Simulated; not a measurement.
## Nudged elastic band run: BH$_{4}$N

input.yaml

```yaml
crystal:
  periodic: [false, false, false]
  atoms:
    - { symbol: B, position_ang: [0.14564, 2.0e-05, 0.084159] }
    - { symbol: H, position_ang: [0.191724, -0.521178, 1.183439] }
    - { symbol: H, position_ang: [1.120794, 0.521209, -0.425373] }
    - { symbol: "N", position_ang: [-1.062367, 7.0e-06, -0.613428] }
    - { symbol: H, position_ang: [-1.920629, -0.41717, -0.25047] }
    - { symbol: H, position_ang: [-1.177061, 0.417114, -1.538227] }
basis:
  gaussian: { orbitals: def2-SVP }
hamiltonian:
  xc: pbe
neb:
  order_check: false
  images: 9
  f_tol: 0.03
  max_iterations: 60
  final_atoms:
    - { symbol: B, position_ang: [-0.20290017, 0.47283486, -1.12913247] }
    - { symbol: H, position_ang: [1.46881438, -0.08561288, 1.03364085] }
    - { symbol: H, position_ang: [1.69280927, -0.35238298, 1.72324169] }
    - { symbol: "N", position_ang: [-1.53303585, 0.0929118, -1.07434238] }
    - { symbol: H, position_ang: [-1.93660786, -0.40564287, -0.27277825] }
    - { symbol: H, position_ang: [-2.19097878, 0.27789407, -1.84052944] }
  initial_path:
    images:
      - { positions_ang: [[0.14564, 2.0e-05, 0.084159], [0.191724, -0.521178, 1.183439], [1.120794, 0.521209, -0.425373], [-1.062367, 7.0e-06, -0.613428], [-1.920629, -0.41717, -0.25047], [-1.177061, 0.417114, -1.538227]] }
      - { positions_ang: [[0.11650797, 1.728e-05, 0.06733423], [0.32771949, -0.40191974, 1.16277947], [1.17086677, 0.40195673, -0.29725783], [-1.11834557, 2.13e-06, -0.64575625], [-1.95040792, -0.48272206, -0.31546477], [-1.24823975, 0.48266765, -1.53153485]] }
      - { positions_ang: [[0.08737595, 1.457e-05, 0.05050946], [0.46371498, -0.28266147, 1.14211995], [1.22093955, 0.28270447, -0.16914266], [-1.17432414, -2.75e-06, -0.6780845], [-1.98018684, -0.54827412, -0.38045954], [-1.3194185, 0.5482213, -1.5248427]] }
      - { positions_ang: [[0.05824392, 1.185e-05, 0.03368469], [0.59971047, -0.16340321, 1.12146042], [1.27101232, 0.1634522, -0.0410275], [-1.23030271, -7.62e-06, -0.71041275], [-2.00996576, -0.61382618, -0.44545431], [-1.39059725, 0.61377496, -1.51815056]] }
      - { positions_ang: [[0.0291119, 9.13e-06, 0.01685992], [0.73570596, -0.04414494, 1.1008009], [1.32108509, 0.04419993, 0.08708767], [-1.28628127, -1.25e-05, -0.742741], [-2.03974467, -0.67937823, -0.51044907], [-1.461776, 0.67932861, -1.51145841]] }
      - { positions_ang: [[-2.013e-05, 6.41e-06, 3.515e-05], [0.87170145, 0.07511332, 1.08014137], [1.37115787, -0.07505233, 0.21520284], [-1.34225984, -1.737e-05, -0.77506925], [-2.06952359, -0.74493029, -0.57544384], [-1.53295475, 0.74488226, -1.50476626]] }
      - { positions_ang: [[-0.04059614, 0.0945721, -0.22579837], [0.99112404, 0.04296808, 1.07084126], [1.43548815, -0.13051846, 0.51681061], [-1.38041504, 0.01856846, -0.83492388], [-2.04294045, -0.67707281, -0.51491072], [-1.66455956, 0.65148462, -1.5719189]] }
      - { positions_ang: [[-0.08117215, 0.18913779, -0.4516319], [1.11054663, 0.01082284, 1.06154116], [1.49981843, -0.18598459, 0.81841838], [-1.41857024, 0.0371543, -0.8947785], [-2.0163573, -0.60921532, -0.45437761], [-1.79616436, 0.55808698, -1.63907153]] }
      - { positions_ang: [[-0.12174815, 0.28370348, -0.67746542], [1.22996921, -0.0213224, 1.05224106], [1.56414871, -0.24145072, 1.12002615], [-1.45672545, 0.05574013, -0.95463313], [-1.98977415, -0.54135784, -0.39384449], [-1.92776917, 0.46468934, -1.70622417]] }
      - { positions_ang: [[-0.16232416, 0.37826917, -0.90329894], [1.3493918, -0.05346764, 1.04294095], [1.62847899, -0.29691685, 1.42163392], [-1.49488065, 0.07432596, -1.01448775], [-1.96319101, -0.47350036, -0.33331137], [-2.05937397, 0.3712917, -1.7733768]] }
      - { positions_ang: [[-0.20290017, 0.47283486, -1.12913247], [1.46881438, -0.08561288, 1.03364085], [1.69280927, -0.35238298, 1.72324169], [-1.53303585, 0.0929118, -1.07434238], [-1.93660786, -0.40564287, -0.27277825], [-2.19097878, 0.27789407, -1.84052944]] }
```

Command:

```bash
$ dft run input.yaml --threads 1 --pin off --max-ram 2048MiB --backend cpu --events-out ev --progress --plain --runs-dir out
```

Output, in part (warnings, iteration lines, the closing report on the highest movable image, with atoms numbered from 0):

```
NEB end point (image 0): max|allowed force component| = 2.906e-3 eV/Å (the criterion of neb.relax_end_points is 1.000e-2)
NEB end point (image 10): max|allowed force component| = 2.622e-2 eV/Å (the criterion of neb.relax_end_points is 1.000e-2)
NEB iter   1: max|band force component| = 4.237e1 eV/Å  barrier→ = 9.7827 eV  barrier← = 6.1836 eV  Δτ_max = 0.1874 Å  (268 SCF iters)
NEB iter   2: max|band force component| = 3.390e0 eV/Å  barrier→ = 5.3966 eV  barrier← = 1.7974 eV  Δτ_max = 0.2000 Å  (263 SCF iters)
NEB iter   3: max|band force component| = 2.971e0 eV/Å  barrier→ = 4.7769 eV  barrier← = 1.1778 eV  Δτ_max = 0.1985 Å  (261 SCF iters)
NEB iter   4: max|band force component| = 1.647e0 eV/Å  barrier→ = 4.2369 eV  barrier← = 0.6378 eV  Δτ_max = 0.2000 Å  (245 SCF iters)
NEB iter   5: max|band force component| = 2.108e0 eV/Å  barrier→ = 4.1930 eV  barrier← = 0.5939 eV  Δτ_max = 0.0995 Å  (263 SCF iters)
NEB iter   6: max|band force component| = 1.793e0 eV/Å  barrier→ = 4.0992 eV  barrier← = 0.5001 eV  Δτ_max = 0.1006 Å  (231 SCF iters)
NEB iter   7: max|band force component| = 1.288e0 eV/Å  barrier→ = 3.9443 eV  barrier← = 0.3452 eV  Δτ_max = 0.0999 Å  (232 SCF iters)
NEB iter   8: max|band force component| = 1.103e0 eV/Å  barrier→ = 3.9201 eV  barrier← = 0.3209 eV  Δτ_max = 0.1014 Å  (235 SCF iters)
NEB iter   9: max|band force component| = 9.186e-1 eV/Å  barrier→ = 3.8881 eV  barrier← = 0.2890 eV  Δτ_max = 0.1042 Å  (240 SCF iters)
NEB iter  10: max|band force component| = 1.188e0 eV/Å  barrier→ = 3.8435 eV  barrier← = 0.2443 eV  Δτ_max = 0.0502 Å  (242 SCF iters)
NEB iter  11: max|band force component| = 9.127e-1 eV/Å  barrier→ = 3.8039 eV  barrier← = 0.2047 eV  Δτ_max = 0.1000 Å  (234 SCF iters)
NEB iter  12: max|band force component| = 9.431e-1 eV/Å  barrier→ = 3.8132 eV  barrier← = 0.2141 eV  Δτ_max = 0.0506 Å  (234 SCF iters)
NEB iter  13: max|band force component| = 6.943e-1 eV/Å  barrier→ = 3.8302 eV  barrier← = 0.2311 eV  Δτ_max = 0.1014 Å  (235 SCF iters)
NEB iter  14: max|band force component| = 1.035e0 eV/Å  barrier→ = 3.8620 eV  barrier← = 0.2628 eV  Δτ_max = 0.0500 Å  (234 SCF iters)
NEB iter  15: max|band force component| = 6.963e-1 eV/Å  barrier→ = 3.8357 eV  barrier← = 0.2366 eV  Δτ_max = 0.0501 Å  (237 SCF iters)
NEB iter  16: max|band force component| = 2.887e-1 eV/Å  barrier→ = 3.7916 eV  barrier← = 0.1925 eV  CI = image 3  Δτ_max = 0.0826 Å  (238 SCF iters)
NEB iter  17: max|band force component| = 1.665e-1 eV/Å  barrier→ = 3.8210 eV  barrier← = 0.2218 eV  CI = image 3  Δτ_max = 0.0498 Å  (236 SCF iters)
NEB iter  18: max|band force component| = 1.085e-1 eV/Å  barrier→ = 3.8278 eV  barrier← = 0.2286 eV  CI = image 3  Δτ_max = 0.0990 Å  (227 SCF iters)
NEB iter  19: max|band force component| = 2.429e-1 eV/Å  barrier→ = 3.8277 eV  barrier← = 0.2285 eV  CI = image 3  Δτ_max = 0.0502 Å  (238 SCF iters)
NEB iter  20: max|band force component| = 2.058e-1 eV/Å  barrier→ = 3.8269 eV  barrier← = 0.2278 eV  CI = image 3  Δτ_max = 0.0365 Å  (238 SCF iters)
NEB iter  21: max|band force component| = 5.001e-2 eV/Å  barrier→ = 3.8267 eV  barrier← = 0.2276 eV  CI = image 3  Δτ_max = 0.0500 Å  (233 SCF iters)
NEB iter  22: max|band force component| = 7.364e-2 eV/Å  barrier→ = 3.8266 eV  barrier← = 0.2275 eV  CI = image 3  Δτ_max = 0.0185 Å  (229 SCF iters)
NEB iter  23: max|band force component| = 5.905e-2 eV/Å  barrier→ = 3.8266 eV  barrier← = 0.2275 eV  CI = image 3  Δτ_max = 0.0251 Å  (198 SCF iters)
NEB iter  24: max|band force component| = 3.792e-2 eV/Å  barrier→ = 3.8266 eV  barrier← = 0.2275 eV  CI = image 3  Δτ_max = 0.0251 Å  (202 SCF iters)
NEB iter  25: max|band force component| = 3.586e-2 eV/Å  barrier→ = 3.8266 eV  barrier← = 0.2275 eV  CI = image 3  Δτ_max = 0.0251 Å  (194 SCF iters)
NEB iter  26: max|band force component| = 1.640e-2 eV/Å  barrier→ = 3.8266 eV  barrier← = 0.2275 eV  CI = image 3  Δτ_max = 0.0000 Å  (413 SCF iters)
Total energy: -2223.53823784 eV, -81.7135230722 hartree
Atom 0 at     0.251737     0.376984    -0.603646 Å, force     0.000034    -0.000034     0.000040 eV/Å
Atom 1 at     0.414004    -0.402337     0.998902 Å, force    -0.000003    -0.000066    -0.000009 eV/Å
Atom 2 at     1.028815     0.062837     0.435723 Å, force     0.000033     0.000073     0.000009 eV/Å
Atom 3 at    -1.100616     0.053345    -0.723044 Å, force    -0.000134     0.000009    -0.000061 eV/Å
Atom 4 at    -1.723480    -0.449929    -0.090496 Å, force     0.000047     0.000038     0.000017 eV/Å
Atom 5 at    -1.572359     0.359101    -1.577339 Å, force     0.000023    -0.000021     0.000004 eV/Å
Dipole moment:    -0.646035    -0.225265     0.080113 e Å
```

The run converged. The profile has 2 maxima (images 3, 8) with wells between them (image 6): this band takes more than one step, which may be the mechanism or a detour left from its start path. Neighbouring images differ by up to 2.0 eV, so the band resolves the path poorly. A vibrational analysis at the climbing image gives one clearly imaginary mode, 707i cm⁻¹: a first-order saddle point. The orbitals stay closed-shell, which can raise the energy where a bond breaks towards radicals; this wasn't checked here.

Final band (atoms are numbered from 1 in the order of the input):

```json
{"image": "0", "path coordinate (Å)": "0.00", "energy (kcal/mol)": "0.0", "B1–H2 (Å)": "1.22", "B1–H3 (Å)": "1.22", "H2–H3 (Å)": "2.13"}
{"image": "1", "path coordinate (Å)": "0.54", "energy (kcal/mol)": "10.6", "B1–H2 (Å)": "1.21", "B1–H3 (Å)": "1.20", "H2–H3 (Å)": "1.87"}
{"image": "2", "path coordinate (Å)": "1.07", "energy (kcal/mol)": "57.5", "B1–H2 (Å)": "1.36", "B1–H3 (Å)": "1.17", "H2–H3 (Å)": "1.37"}
{"image": "3", "path coordinate (Å)": "1.61", "energy (kcal/mol)": "88.2", "B1–H2 (Å)": "1.79", "B1–H3 (Å)": "1.34", "H2–H3 (Å)": "0.95"}
{"image": "4", "path coordinate (Å)": "2.35", "energy (kcal/mol)": "84.3", "B1–H2 (Å)": "2.56", "B1–H3 (Å)": "1.90", "H2–H3 (Å)": "0.80"}
{"image": "5", "path coordinate (Å)": "3.09", "energy (kcal/mol)": "83.1", "B1–H2 (Å)": "3.21", "B1–H3 (Å)": "2.51", "H2–H3 (Å)": "0.78"}
{"image": "6", "path coordinate (Å)": "3.83", "energy (kcal/mol)": "83.0", "B1–H2 (Å)": "3.52", "B1–H3 (Å)": "2.79", "H2–H3 (Å)": "0.77"}
{"image": "7", "path coordinate (Å)": "4.57", "energy (kcal/mol)": "83.4", "B1–H2 (Å)": "4.05", "B1–H3 (Å)": "3.45", "H2–H3 (Å)": "0.77"}
{"image": "8", "path coordinate (Å)": "5.31", "energy (kcal/mol)": "83.8", "B1–H2 (Å)": "3.85", "B1–H3 (Å)": "4.19", "H2–H3 (Å)": "0.77"}
{"image": "9", "path coordinate (Å)": "6.05", "energy (kcal/mol)": "83.1", "B1–H2 (Å)": "3.13", "B1–H3 (Å)": "3.87", "H2–H3 (Å)": "0.77"}
{"image": "10", "path coordinate (Å)": "6.79", "energy (kcal/mol)": "83.0", "B1–H2 (Å)": "2.79", "B1–H3 (Å)": "3.52", "H2–H3 (Å)": "0.77"}
```

Run time: 2.2 min on 1 thread of Arm Neoverse V2 (shared host), peak memory 0.091 GiB.
